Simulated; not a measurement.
Consider the substitution at a C–Cl bond: `OC(F)(F)Cl` + CH₃NH₂ → `CNC(O)(F)F` + HCl.

Program: an electronic-structure code. Geometries: PBE0-D4/def2-TZVP. ΔE: electronic, gas phase. CCSD(T)/CBS adds triple-zeta CCSD(T) − MP2 to the extrapolated MP2 energy (def2 sets, frozen cores). This one scheme is used for every species. DFT in def2-TZVPP. B3LYP here is the variant with VWN-RPA as its local correlation; programs differ in this. HSE06 is defined as in plane-wave codes. One conformer a species, not always the lowest.

```json
{"level": "LDA (SPW92)", "ΔE (kcal/mol)": "-15.5", "difference from CCSD(T)/CBS": "-0.1"}
{"level": "PBE-D4", "ΔE (kcal/mol)": "-12.6", "difference from CCSD(T)/CBS": "2.8"}
{"level": "revPBE-D4", "ΔE (kcal/mol)": "-12.5", "difference from CCSD(T)/CBS": "2.9"}
{"level": "BLYP-D4", "ΔE (kcal/mol)": "-12.7", "difference from CCSD(T)/CBS": "2.7"}
{"level": "r2SCAN-D4", "ΔE (kcal/mol)": "-14.4", "difference from CCSD(T)/CBS": "1.0"}
{"level": "B97M-V", "ΔE (kcal/mol)": "-14.5", "difference from CCSD(T)/CBS": "0.9"}
{"level": "B3LYP-D4", "ΔE (kcal/mol)": "-14.2", "difference from CCSD(T)/CBS": "1.2"}
{"level": "r2SCANh-D4", "ΔE (kcal/mol)": "-14.9", "difference from CCSD(T)/CBS": "0.5"}
{"level": "r2SCAN0-D4", "ΔE (kcal/mol)": "-15.5", "difference from CCSD(T)/CBS": "-0.1"}
{"level": "HSE06-D4", "ΔE (kcal/mol)": "-14.3", "difference from CCSD(T)/CBS": "1.1"}
{"level": "BHLYP-D4", "ΔE (kcal/mol)": "-16.1", "difference from CCSD(T)/CBS": "-0.7"}
{"level": "CAM-B3LYP-D4", "ΔE (kcal/mol)": "-15.6", "difference from CCSD(T)/CBS": "-0.2"}
{"level": "ωB97X-V", "ΔE (kcal/mol)": "-15.2", "difference from CCSD(T)/CBS": "0.2"}
{"level": "ωB97M-V", "ΔE (kcal/mol)": "-14.9", "difference from CCSD(T)/CBS": "0.5"}
{"level": "B2PLYP", "ΔE (kcal/mol)": "-14.4", "difference from CCSD(T)/CBS": "1.0"}
{"level": "PBE", "ΔE (kcal/mol)": "-12.1", "difference from CCSD(T)/CBS": "3.3"}
{"level": "revPBE", "ΔE (kcal/mol)": "-10.7", "difference from CCSD(T)/CBS": "4.7"}
{"level": "BLYP", "ΔE (kcal/mol)": "-11.5", "difference from CCSD(T)/CBS": "3.9"}
{"level": "r2SCAN", "ΔE (kcal/mol)": "-14.2", "difference from CCSD(T)/CBS": "1.2"}
{"level": "B3LYP", "ΔE (kcal/mol)": "-13.4", "difference from CCSD(T)/CBS": "2.0"}
{"level": "r2SCANh", "ΔE (kcal/mol)": "-14.6", "difference from CCSD(T)/CBS": "0.8"}
{"level": "r2SCAN0", "ΔE (kcal/mol)": "-15.3", "difference from CCSD(T)/CBS": "0.1"}
{"level": "HSE06", "ΔE (kcal/mol)": "-13.9", "difference from CCSD(T)/CBS": "1.5"}
{"level": "BHLYP", "ΔE (kcal/mol)": "-15.6", "difference from CCSD(T)/CBS": "-0.2"}
{"level": "CAM-B3LYP", "ΔE (kcal/mol)": "-15.1", "difference from CCSD(T)/CBS": "0.3"}
{"level": "LC-ωPBE", "ΔE (kcal/mol)": "-15.1", "difference from CCSD(T)/CBS": "0.3"}
{"level": "RPA@PBE/def2-TZVPP", "ΔE (kcal/mol)": "-15.9", "difference from CCSD(T)/CBS": "-0.5"}
{"level": "HF/def2-SVP", "ΔE (kcal/mol)": "-21.2", "difference from CCSD(T)/CBS": "-5.8"}
{"level": "CCSD/def2-SVP", "ΔE (kcal/mol)": "-19.3", "difference from CCSD(T)/CBS": "-3.9"}
{"level": "CCSD(T)/def2-SVP", "ΔE (kcal/mol)": "-19.0", "difference from CCSD(T)/CBS": "-3.6"}
{"level": "HF/def2-TZVPP", "ΔE (kcal/mol)": "-17.0", "difference from CCSD(T)/CBS": "-1.6"}
{"level": "MP2/def2-TZVPP", "ΔE (kcal/mol)": "-15.7", "difference from CCSD(T)/CBS": "-0.3"}
{"level": "CCSD/def2-TZVPP", "ΔE (kcal/mol)": "-16.7", "difference from CCSD(T)/CBS": "-1.3"}
{"level": "CCSD(T)/def2-TZVPP", "ΔE (kcal/mol)": "-16.3", "difference from CCSD(T)/CBS": "-0.9"}
{"level": "HF/def2-QZVPP", "ΔE (kcal/mol)": "-16.8", "difference from CCSD(T)/CBS": "-1.4"}
{"level": "MP2/def2-QZVPP", "ΔE (kcal/mol)": "-15.1", "difference from CCSD(T)/CBS": "0.3"}
{"level": "SCS-MP2/def2-QZVPP", "ΔE (kcal/mol)": "-14.9", "difference from CCSD(T)/CBS": "0.5"}
{"level": "HF/CBS(def2)", "ΔE (kcal/mol)": "-16.8", "difference from CCSD(T)/CBS": "-1.4"}
{"level": "MP2/CBS(def2)", "ΔE (kcal/mol)": "-14.8", "difference from CCSD(T)/CBS": "0.6"}
{"level": "CCSD/CBS(def2)", "ΔE (kcal/mol)": "-15.8", "difference from CCSD(T)/CBS": "-0.4"}
{"level": "CCSD(T)/CBS", "ΔE (kcal/mol)": "-15.4", "difference from CCSD(T)/CBS": "0"}
```

Largest T1 diagnostic among the species: 0.011.

The D4 term adds −0.8 kcal/mol with B3LYP and −0.5 kcal/mol with PBE0; it sums over pairs of atoms, weighted by their polarisabilities, and B3LYP, whose exchange is more repulsive, gets the larger term. From r2SCAN to r2SCAN0 (25 % exact exchange), in def2-TZVPP and without D4, ΔE moves by −1.2 kcal/mol. At CCSD(T), def2-SVP lies −3.6 kcal/mol from the extrapolated value and def2-TZVPP −0.9 kcal/mol.

CCSD(T)/CBS has its own doubt, a few kJ/mol and more with outer-core shells, so smaller differences from it don't rank the levels.

Wall times of runs on species here (2 to 11 atoms): CCSD(T)/def2-QZVPP single point, 0.95 s on 2 threads; PBE-D4/def2-TZVPP single point (4 runs), 0.25 to 2.9 s each on 2 to 4 threads; LC-wPBE/def2-TZVPP single point (2 runs), 2.6 to 2.8 s each on 2 to 4 threads; r2SCAN0-D4/def2-TZVPP single point (4 runs), 0.55 to 5.5 s each on 2 to 4 threads; wB97M-V/def2-TZVPP single point (4 runs), 0.8 to 13 s each on 2 to 4 threads; PBE0-D4/def2-TZVP vibrational analysis (4 runs), 1.5 s to 2.6 min each on 2 to 4 threads. The processor was Arm Neoverse V1 (where recorded). Some hosts were shared, and the program was a development build.
